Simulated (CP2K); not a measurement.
# C2H2FS− (SMILES F/C=C/[S-]): levels of theory compared

We compute a comparison of 3 runs (AM1, RM1, GFN2-xTB) of C2H2FS−. 

The results are computed with CP2K 2026.2.

3 further runs of the same task are left out: 2 that didn't finish, 1 set aside as unsound or not needed.

## 1. The molecule

C2H2FS−: 6 atoms, total charge -1, spin state singlet. As SMILES, `F/C=C/[S-]`. Geometry: relaxed at GFN2-xTB.

Bond lengths: F1–C2 1.393 Å, C2–C3 1.333 Å, C3–S4 1.702 Å, C2–H5 1.077 Å, C3–H6 1.089 Å. Angles: F1–C2–C3 121.6°, C2–C3–S4 124.4°, F1–C2–H5 111.6°, C3–C2–H5 126.8°, C2–C3–H6 118.7°, S4–C3–H6 116.9°.

## 2. A single-point energy at AM1 (run 1)

Input file qs.inp:

```
&FORCE_EVAL
  METHOD Quickstep
  &DFT
    CHARGE -1
    MULTIPLICITY 1
    ! Quickstep
    &QS
      METHOD AM1
      EPS_DEFAULT 1.0E-10
      &SE
        &COULOMB
          CUTOFF [angstrom] 50
          RC_RANGE [angstrom] 0
        &END COULOMB
        &EXCHANGE
          CUTOFF [angstrom] 50
          RC_RANGE [angstrom] 0
        &END EXCHANGE
      &END SE
    &END QS
    ! cluster boundary conditions
    &POISSON
      PERIODIC NONE
      POISSON_SOLVER ANALYTIC
    &END POISSON
    ! SCF settings
    &SCF
      SCF_GUESS ATOMIC
      EPS_SCF 1.0E-07
      MAX_SCF 40
      &OT ON
        MINIMIZER DIIS
        PRECONDITIONER FULL_ALL
      &END OT
      &OUTER_SCF
        EPS_SCF 1.0E-07
        MAX_SCF 10
      &END OUTER_SCF
    &END SCF
    ! extra output
    &PRINT
      &MOMENTS
        PERIODIC F
        REFERENCE COM
        MAX_MOMENT 1
      &END MOMENTS
      &MO_CUBES
        NLUMO 1
        NHOMO -1
        WRITE_CUBE F
      &END MO_CUBES
      &HIRSHFELD OFF
      &END HIRSHFELD
    &END PRINT
  &END DFT
  ! structure
  &SUBSYS
    &CELL
      ABC [angstrom] 11 10.4 9.9
      PERIODIC NONE
    &END CELL
    &COORD
      UNIT bohr
      F      2.6391726     1.5811150    -1.6991661
      C      1.0873673    -0.2685868    -0.6504059
      C     -1.0157656     0.3285667     0.6021801
      S     -3.0075180    -1.8162158     1.9349095
      H      1.8143638    -2.1389243    -0.9891016
      H     -1.5176202     2.3140452     0.8015840
    &END COORD
    &TOPOLOGY
      &CENTER_COORDINATES
      &END CENTER_COORDINATES
    &END TOPOLOGY
  &END SUBSYS
&END FORCE_EVAL
&GLOBAL
  PROJECT qs
  RUN_TYPE ENERGY
  PRINT_LEVEL MEDIUM
&END GLOBAL
```

Run with:

```console
$ OMP_NUM_THREADS=1 cp2k.psmp -i qs.inp -o qs.out
```

Output:

```text
CP2K| version string:                                       CP2K version 2026.2
[...]
 GLOBAL| Method name                                                        CP2K
[...]
 GLOBAL| Run type                                                         ENERGY
[...]
                             - Atoms:                                          6
[...]
                             - Spherical basis functions:                     18
[...]
 Number of electrons:                                                         24
[...]
     1 OT DIIS     0.15E+00    0.0     0.46602943       -31.4625707078 -3.15E+01
[...]
     5 OT DIIS     0.15E+00    0.0     0.00000010       -35.4276322694 -9.16E-12
  *** SCF run converged in     5 steps ***
  Core-core repulsion energy [eV]:                           1244.73661808795555
  Core Hamiltonian energy [eV]:                             -1609.31323989954785
  Two-electron integral energy [eV]:                        -1198.91655799966088
  Electronic energy [eV]:                                   -2208.77151889937841
  Total energy [eV]:                                         -964.03490081142274
  Atomic reference energy [eV]:                               961.48543729036601
  Heat of formation [kcal/mol]:                               -58.79203013109021
[...]
 SE_DIPOLE| Moment [Debye]         -3.34055789      -2.28056894       2.16160971
 SE_DIPOLE| Derivative [a.u.]       0.00000000       0.00000000       0.00000000
 *** WARNING in qs_scf_post_se.F:140 :: Printing of MO cube files not ***
 *** implemented for Semi-Empirical method.                           ***
 ENERGY| Total FORCE_EVAL ( QS ) energy [hartree]            -35.427632269394806
[...]
```

Wall time 0.58 s (1 thread of Arm Neoverse V1, shared host).

## 3. The energy at RM1 (run 2)

Input file molecule.pdb:

```
HETATM    1 F    MOL A   1       1.397   0.837  -0.899  1.00  0.00           F
HETATM    2 C    MOL A   1       0.575  -0.142  -0.344  1.00  0.00           C
HETATM    3 C    MOL A   1      -0.538   0.174   0.319  1.00  0.00           C
HETATM    4 S    MOL A   1      -1.592  -0.961   1.024  1.00  0.00           S
HETATM    5 H    MOL A   1       0.960  -1.132  -0.523  1.00  0.00           H
HETATM    6 H    MOL A   1      -0.803   1.225   0.424  1.00  0.00           H
END
```

Input file gas.inp:

```
&GLOBAL
 PROJECT_NAME gas
 RUN_TYPE ENERGY
 PRINT_LEVEL MEDIUM
&END GLOBAL
&FORCE_EVAL
 METHOD QUICKSTEP
 &DFT
  CHARGE -1
  MULTIPLICITY 1
  &QS
   METHOD RM1
   EPS_DEFAULT 1.0E-10
   &SE
    &COULOMB
     CUTOFF [angstrom] 50
     RC_RANGE [angstrom] 0
    &END COULOMB
    &EXCHANGE
     CUTOFF [angstrom] 50
     RC_RANGE [angstrom] 0
    &END EXCHANGE
   &END SE
  &END QS
  &POISSON
   PERIODIC NONE
   POISSON_SOLVER ANALYTIC
  &END POISSON
  ! self-consistent field
  &SCF
   SCF_GUESS ATOMIC
   EPS_SCF 1.0E-07
   MAX_SCF 150
   ADDED_MOS 2
   &DIAGONALIZATION
    ALGORITHM STANDARD
   &END DIAGONALIZATION
   &MIXING
    METHOD DIRECT_P_MIXING
    ALPHA 0.4
   &END MIXING
  &END SCF
  &PRINT
   &MOMENTS
    PERIODIC F
    REFERENCE COM
    MAX_MOMENT 1
   &END MOMENTS
   &MO ON
    ENERGIES T
    OCCUPATION_NUMBERS T
    NDIGITS 6
    &EACH
     QS_SCF 0
    &END EACH
    ADD_LAST NUMERIC
   &END MO
   &HIRSHFELD OFF
   &END HIRSHFELD
  &END PRINT
 &END DFT
 &SUBSYS
  &CELL
   ABC [angstrom] 13 12.4 11.9
   PERIODIC NONE
  &END CELL
  &TOPOLOGY
   COORD_FILE_NAME molecule.pdb
   COORD_FILE_FORMAT PDB
   CONN_FILE_FORMAT OFF
   &CENTER_COORDINATES
   &END CENTER_COORDINATES
  &END TOPOLOGY
 &END SUBSYS
&END FORCE_EVAL
```

Run with:

```console
$ OMP_NUM_THREADS=1 cp2k.psmp -i gas.inp -o gas.out
```

Output:

```text
CP2K| version string:                                       CP2K version 2026.2
[...]
 GLOBAL| Method name                                                        CP2K
[...]
 GLOBAL| Run type                                                         ENERGY
[...]
                             - Atoms:                                          6
[...]
                             - Spherical basis functions:                     18
[...]
 Number of electrons:                                                         24
[...]
     1 P_Mix/Diag. 0.40E+00    0.0     0.69506097       -30.9317441190 -3.09E+01
[...]
    21 DIIS/Diag.  0.43E-07    0.0     0.00000006       -35.1011388239 -6.39E-14
  *** SCF run converged in    21 steps ***
  Core-core repulsion energy [eV]:                           1260.74291389649852
  Core Hamiltonian energy [eV]:                             -1606.73056395796948
  Two-electron integral energy [eV]:                        -1218.32582455412899
  Electronic energy [eV]:                                   -2215.89347623503363
  Total energy [eV]:                                         -955.15056233853534
  Atomic reference energy [eV]:                               952.67610260536571
  Heat of formation [kcal/mol]:                               -57.06240155590884
[...]
 SE_DIPOLE| Moment [Debye]         -3.35776971      -2.27192999       2.17058037
 SE_DIPOLE| Derivative [a.u.]       0.00000000       0.00000000       0.00000000
 ENERGY| Total FORCE_EVAL ( QS ) energy [hartree]            -35.101138823867714
[...]
```

It took 0.26 s on 1 thread of Arm Neoverse V1, shared host.

## 4. The energy at GFN2-xTB (run 3)

Input file run.inp:

```
&GLOBAL
    PROJECT_NAME run
    RUN_TYPE ENERGY
    PRINT_LEVEL MEDIUM
&END GLOBAL
&FORCE_EVAL
    METHOD Quickstep
    &DFT
        CHARGE -1
        &QS
            METHOD XTB
            EPS_DEFAULT 1.0E-10
            &XTB
                GFN_TYPE TBLITE
                &TBLITE
                    METHOD GFN2
                &END TBLITE
                CHECK_ATOMIC_CHARGES F
            &END XTB
        &END QS
        &POISSON
            PERIODIC NONE
            POISSON_SOLVER ANALYTIC
        &END POISSON
        &SCF
            SCF_GUESS ATOMIC
            EPS_SCF 1.0E-07
            MAX_SCF 150
            ADDED_MOS 8
            EPS_DIIS 0.5
            &DIAGONALIZATION
                ALGORITHM STANDARD
            &END DIAGONALIZATION
            &MIXING
                METHOD DIRECT_P_MIXING
                ALPHA 0.4
            &END MIXING
        &END SCF
        &PRINT
            &MOMENTS
                PERIODIC F
                REFERENCE COM
                MAX_MOMENT 1
            &END MOMENTS
            &MO ON
                ENERGIES T
                OCCUPATION_NUMBERS T
                NDIGITS 6
                &EACH
                    QS_SCF 0
                &END EACH
                ADD_LAST NUMERIC
            &END MO
            &HIRSHFELD OFF
            &END HIRSHFELD
        &END PRINT
    &END DFT
    &SUBSYS
        &CELL
            ABC 15 14.4 13.9
            PERIODIC NONE
        &END CELL
        &COORD
            UNIT bohr
            F      2.6391726     1.5811150    -1.6991661
            C      1.0873673    -0.2685868    -0.6504059
            C     -1.0157656     0.3285667     0.6021801
            S     -3.0075180    -1.8162158     1.9349095
            H      1.8143638    -2.1389243    -0.9891016
            H     -1.5176202     2.3140452     0.8015840
        &END COORD
        &TOPOLOGY
            &CENTER_COORDINATES
            &END CENTER_COORDINATES
        &END TOPOLOGY
    &END SUBSYS
&END FORCE_EVAL
```

Run with:

```console
$ OMP_NUM_THREADS=1 cp2k.psmp run.inp > run.out
```

Output:

```text
CP2K| version string:                                       CP2K version 2026.2
[...]
 GLOBAL| Method name                                                        CP2K
[...]
 GLOBAL| Run type                                                         ENERGY
[...]
                             - Atoms:                                          6
[...]
                             - Spherical basis functions:                     23
[...]
 Number of electrons:                                                         24
[...]
  *** SCF run converged in    16 steps ***
[...]
  Fermi energy:                                                -0.05479673605892
[...]
 TB_DIPOLE| Moment [Debye]          2.14900531       1.17380474      -1.37611119
 TB_DIPOLE| Derivative [a.u.]       0.00000000       0.00000000       0.00000000
[...]
 ENERGY| Total FORCE_EVAL ( QS ) energy [hartree]            -13.474031904947829
[...]
```

Wall time 0.26 s (1 thread of Arm Neoverse V1, shared host).

## 5. All runs side by side

```
run     level  iteration cap  solver  energy (Eh)  heat of formation (kcal/mol)  wall time
  1       AM1             40      OT   -35.427632                         -58.8     0.58 s
  2       RM1            150    DIAG   -35.101139                         -57.1     0.26 s
  3  GFN2-xTB            150    DIAG   -13.474032                             –     0.26 s
```

## 6. Outcome

| quantity | value |
| --- | --- |
| run 3: total energy | -13.47403 Eh |
| run 3: HOMO energy | -3.64 eV |
| run 3: LUMO energy | -0.60 eV |
| run 3: HOMO–LUMO gap | 3.05 eV |

Force-field and semi-empirical energies have zeros of their own, so their totals don't compare. All runs together took 1.1 s, the longest 0.58 s.
